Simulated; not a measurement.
Input (r2SCANh/def2-TZVPD):

Input:
```yaml
crystal:
  periodic: [false, false, false]
  atoms:
    - {symbol: C, position_ang: [0.05391172, 0.80080368, -0.10182354]}
    - {symbol: N, position_ang: [-0.07202677, -0.70518643, -0.08531619]}
    - {symbol: H, position_ang: [0.20860883, -1.14742715, 0.80112789]}
    - {symbol: H, position_ang: [-1.05121284, -0.94323814, -0.19400284]}
    - {symbol: H, position_ang: [-0.09433519, 1.20392142, 0.92877463]}
    - {symbol: H, position_ang: [1.11765621, 1.01822688, -0.32774514]}
basis:
  gaussian:
    orbitals: def2-TZVPD
hamiltonian:
  xc: {name: r2SCANh}
total_charge: -1
output: {forces: true}
```

End of the output:

```
integrals: 0.02 GiB planned
557 factors; their error is unknown
mean field: 0.29 GiB planned
mean field evaluation 1: about -2586.9316 eV, gradient 2.7e1 eV
mean field evaluation 2: about -2574.7789 eV, gradient 6.1e1 eV
mean field evaluation 4: about -2588.9861 eV, gradient 4.0e0 eV
mean field evaluation 8: about -2589.0236 eV, gradient 2.0e-1 eV
mean field evaluation 16: about -2589.0091 eV, gradient 2.8e-4 eV
mean field -2589.00911915 eV, -95.1443302353 hartree, gradient 5.6e-5 eV, S^2 0.000000; 0 other end points of the search recorded, 0 dependent functions left out
the calculation of the forces begins
reference -2589.00913192 eV, -95.1443307046 hartree; 9, 9 occupied and 101, 101 virtual orbitals, 557 factors
Total energy: -2589.00913192 eV, -95.1443307046 hartree
Atom 0 at     0.053912     0.800804    -0.101824 Å, force     0.072617    -0.150221     0.083985 eV/Å
Atom 1 at    -0.072027    -0.705186    -0.085316 Å, force    -0.099737     0.083441     0.072393 eV/Å
Atom 2 at     0.208609    -1.147427     0.801128 Å, force    -0.018598     0.101572    -0.105119 eV/Å
Atom 3 at    -1.051213    -0.943238    -0.194003 Å, force     0.106324     0.005264     0.002246 eV/Å
Atom 4 at    -0.094335     1.203921     0.928775 Å, force     0.019197    -0.028561    -0.077846 eV/Å
Atom 5 at     1.117656     1.018227    -0.327745 Å, force    -0.079803    -0.011496     0.024341 eV/Å
Dipole moment:     0.009773    -0.673349     0.476081 e Å
```

It need not be the lowest isomer of its formula. Whether it binds its extra electron was not tested at this geometry.
